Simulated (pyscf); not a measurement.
Optimised with ωB97X-D3(BJ)/def2-SVP in PySCF.

Task: Estimate by transition-state theory (the high-pressure limit) the rate constant of HO–Sn(OH)(OH)–OH + H₂C=C(CH₃)–CH₃ → H₃C–C(CH₃)(CH₃)–O–Sn(OH)(OH)–OH (singlet surface; H–O broken, C–O, C–H formed) at 900 K, with ωB97M-D3(BJ)/def2-TZVP energies (ideal gas, 1 atm, RRHO with modes under 100 cm⁻¹ raised to 100, one conformer, R ln 2 for chiral ones without a mode under 150 cm⁻¹; no tunnelling).

Result: The electronic barrier is 41.8 kcal/mol and the thermal terms add +37.7, so ΔG‡ = 79.5 kcal/mol. With k_BT/h = 1.88e+13 s⁻¹ and RT = 1.788 kcal/mol, and a volume of 1.23e-19 cm³ per molecule at 1 atm, k = 1.2e-25 cm³ molecule⁻¹ s⁻¹. The product is born with the 59 kcal/mol of the reverse barrier and needs collisions to keep. Wigner's tunnelling factor for 1596i cm⁻¹ would be 1.27. A shift of 1 kcal/mol in the barrier changes k by a factor 1.7. On the reactant side the descent ends in a bound adduct (not fully relaxed), 8.7 kcal/mol under the separated species and 49.6 kcal/mol under the saddle at ωB97X-D3(BJ)/def2-TZVP. This is the saddle that the search found; another between the same sides may lie lower. Elements past Kr carry the def2 core potentials, without spin-orbit coupling.
